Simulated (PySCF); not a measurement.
An unknown gives this computed stick spectrum. Method used: TDDFT PBE0/def2-SVPD, vertical, gas phase, core orbitals frozen in the response (PySCF). Geometries: GFN2-xTB, one conformer each.

```json
{"state": "S1", "E (eV)": "2.27", "f": "0.0000", "main configurations (H = HOMO, L = LUMO)": "H→L (100%)"}
{"state": "S2", "E (eV)": "5.82", "f": "0.0000", "main configurations (H = HOMO, L = LUMO)": "H-2→L (99%)"}
{"state": "S3", "E (eV)": "6.33", "f": "0.236", "main configurations (H = HOMO, L = LUMO)": "H-1→L (93%)"}
{"state": "S4", "E (eV)": "6.73", "f": "0.0010", "main configurations (H = HOMO, L = LUMO)": "H-3→L (96%)"}
{"state": "S5", "E (eV)": "6.92", "f": "0.065", "main configurations (H = HOMO, L = LUMO)": "H→L+1 (93%)"}
{"state": "S6", "E (eV)": "7.16", "f": "0.049", "main configurations (H = HOMO, L = LUMO)": "H→L+3 (97%)"}
{"state": "S7", "E (eV)": "7.32", "f": "0.040", "main configurations (H = HOMO, L = LUMO)": "H→L+2 (96%)"}
{"state": "S8", "E (eV)": "7.53", "f": "0.0005", "main configurations (H = HOMO, L = LUMO)": "H-4→L (99%)"}
```

Triplets computed (Tamm–Dancoff): 1.68, 3.25, 5.36 eV.

Question: Which candidate is it?
A. `F[C@@H]1S[C@@H]1F`
B. `FC(F)C=S`
C. `CC(=O)OCF`

Answer: B. Its S1, at 2.27 eV, is the lowest among the candidates; the nearest of the others has S1 at 5.43 eV. S1 is HOMO→LUMO (100%). S1 has the pattern of n→π* at C=S. At the same level the other candidates give, for their lowest levels:
- `CC(=O)OCF`: 5.94 eV (f 0.001); 7.81 eV (f 0.014); 8.00 eV (f 0.123); 8.50 eV (f 0.019); 8.62 eV (f 0.001); T1 5.36 eV; HOMO -8.50, LUMO -0.16 eV
- `F[C@@H]1S[C@@H]1F`: 5.43 eV (f 0.000); 6.86 eV (f 0.040); 7.09 eV (f 0.013); 7.39 eV (f 0.035); 7.56 eV (f 0.043); T1 4.92 eV; HOMO -7.79, LUMO -0.51 eV

Conformer computed: `[F:1][CH:2]([F:3])[CH:4]=[S:5]`: F1–C2–C4–S5 -122°.

Run times: 3 timed runs behind this (TDDFT PBE0/def2-SVPD; inputs of 7 to 11 atoms) took 5.7 to 13 s of wall time each, on one thread of Arm Neoverse V2 or Intel Xeon 6975P-C (where recorded). Some hosts were shared with other jobs.
